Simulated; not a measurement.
Results of HSE06 (PAW) for fcc Rh.

Settings: plane-wave cutoff 500 eV, 2×2×2 k mesh, Fermi–Dirac smearing 0.1 eV, cell of 108 sites, scalar-relativistic PAW data made under PBE.

**Question.** Predict the vacancy formation energy and vacancy formation energy before relaxation.

**Answer.** 
* **vacancy formation energy**: 1.97 eV
* **vacancy formation energy before relaxation**: 2.12 eV

Note: the k mesh is coarse; hybrids on metals are sensitive to the k mesh and can open a false gap; energies are extrapolated to zero smearing, and mesh and cell size move such values by some hundredths of an eV or more.

The computed numbers hold no vibrational or temperature effects.

The program is an electronic-structure code.
